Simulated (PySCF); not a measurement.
# PH3 (phosphine): CCSD(T)/def2-TZVP

Aim: the vertical singlet–triplet gap of PH3 (phosphine) at CCSD(T)/def2-TZVP, from 2 runs. Input form: a Python script.

The results are computed with PySCF 2.14.0.

**1. Starting point**

The species is PH3 (4 atoms), meant as a singlet with charge 0. SMILES: `P`. The shape is that of a PBE0-D4/def2-TZVP optimisation.

Bond lengths: P1–H2 1.420 Å, P1–H3 1.420 Å, P1–H4 1.420 Å. Angles: H2–P1–H3 93.1°, H2–P1–H4 93.1°, H3–P1–H4 93.1°.

**2. A single-point energy at CCSD(T)/def2-TZVP**

calc.py

```python
from pyscf import gto, scf, cc

system = gto.M(
    atom='''
P    0.346000  -0.326500  -0.332800
H    0.630900  -0.034000   1.027000
H   -1.005500  -0.663000  -0.057200
H    0.028700   1.023500  -0.636900
''',
    max_memory=1860,
    basis='def2-tzvp',
    charge=0,
    verbose=4,
)

mf = scf.RHF(system)
mf.conv_tol = 1e-10
mf.kernel()
if not mf.converged:
    mf = mf.newton().run(mf.mo_coeff, mf.mo_occ)

mycc = cc.CCSD(mf, frozen=5)
mycc.kernel()
e_t = mycc.ccsd_t()
etot = mycc.e_tot + e_t
print(f'total energy: {etot:.8f} hartree')
```

Launch:

```sh
OMP_NUM_THREADS=1 python calc.py
```

The log of the run:

```text
PySCF version 2.14.0

[INPUT] num. atoms = 4
[INPUT] num. electrons = 18
[INPUT] charge = 0
[INPUT] spin (= nelec alpha-beta = 2S) = 0
[INPUT] symmetry False subgroup None
[INPUT] Mole.unit = angstrom
[INPUT] Symbol           X                Y                Z      unit          X                Y                Z       unit  Magmom
[INPUT]  1 P      0.346000000000  -0.326500000000  -0.332800000000 AA    0.653845239100  -0.616995579670  -0.628900854255 Bohr   0.0
[INPUT]  2 H      0.630900000000  -0.034000000000   1.027000000000 AA    1.192228211988  -0.064250688235   1.940748729928 Bohr   0.0
[INPUT]  3 H     -1.005500000000  -0.663000000000  -0.057200000000 AA   -1.900119618250  -1.252888420587  -0.108092334325 Bohr   0.0
[INPUT]  4 H      0.028700000000   1.023500000000  -0.636900000000 AA    0.054235139775   1.934134688492  -1.203566568735 Bohr   0.0

[... 44 lines left out ...]
converged SCF energy = -342.48297494844
[... 12 lines left out ...]
Init t2, MP2 energy = -342.642067649967  E_corr(MP2) -0.159092701527208
[... 10 lines left out ...]
CCSD converged
[... 2 lines left out ...]
total energy: -342.67826233 hartree
```

Wall time 2.4 s (1 thread of Arm Neoverse N1, shared host); peak memory 0.15 GiB.

**3. The triplet, same level**

start.xyz

```xyz
4

P      0.346000    -0.326500    -0.332800
H      0.630900    -0.034000     1.027000
H     -1.005500    -0.663000    -0.057200
H      0.028700     1.023500    -0.636900
```

job.py

```python
from pyscf import gto, cc

system = gto.Mole()
system.atom = 'start.xyz'
system.basis = 'def2-tzvp'
system.max_memory = 1860
system.spin = 2
system.verbose = 3
system.charge = 0
system.build()

calc0 = system.UHF()
calc0.conv_tol = 1e-10
calc0.kernel()
if not calc0.converged:
    calc0 = calc0.newton().run(calc0.mo_coeff, calc0.mo_occ)

mycc = cc.CCSD(calc0, frozen=5)
mycc.kernel()
e_t = mycc.ccsd_t()
e_final = mycc.e_tot + e_t
print('E(%s) = %.9f' % ('CCSD(T)', e_final))
```

Launch:

```sh
OMP_NUM_THREADS=1 python job.py
```

The log of the run:

```text
WARN: HOMO 0.0939875199923841 >= LUMO -0.30018956822445

converged SCF energy = -342.284704366434  <S^2> = 2.0160232  2S+1 = 3.0106632
E(UCCSD) = -342.4500817145799  E_corr = -0.1653773481460623
UCCSD(T) correction = -0.00511220487674197
E(CCSD(T)) = -342.455193919
```

Wall time 10 s (1 thread of Arm Neoverse N1, shared host); peak memory 0.39 GiB.

**4. What came out**

At CCSD(T)/def2-TZVP, 5 core orbitals frozen:

| quantity | value |
| --- | --- |
| singlet: total energy | -342.67826 Eh |
| singlet: dipole moment (Hartree–Fock density) | 0.65 D |
| singlet: HOMO energy (Hartree–Fock orbitals) | -10.58 eV |
| singlet: LUMO energy (Hartree–Fock orbitals) | 3.88 eV |
| singlet: HOMO–LUMO gap (Hartree–Fock orbitals) | 14.46 eV |
| singlet: correlation energy (5 core orbitals frozen) | -195.3 mEh |
| singlet: (T) correction | -6.13 mEh |
| singlet: T1 diagnostic | 0.013 |
| triplet: total energy | -342.45519 Eh |
| triplet: dipole moment (Hartree–Fock density) | 0.06 D |
| triplet: HOMO energy (Hartree–Fock orbitals) (highest over α and β) | -4.69 eV |
| triplet: LUMO energy (Hartree–Fock orbitals) (lowest over α and β) | -0.53 eV |
| triplet: correlation energy (5 core orbitals frozen) | -170.5 mEh |
| triplet: (T) correction | -5.11 mEh |
| triplet: ⟨S²⟩ of the reference determinant | 2.016 |
| triplet: T1 diagnostic | 0.017 |
| vertical energy of the triplet above the singlet | 6.070 eV |

At this shape the triplet lies 6.07 eV (586 kJ/mol) above the singlet. Mulliken charges (singlet) of the mean-field density run from -0.15 on P1 to +0.05 on H2. The triples (singlet) make up 3.1 % of the correlation energy. The triples (triplet) make up 3.0 % of the correlation energy.
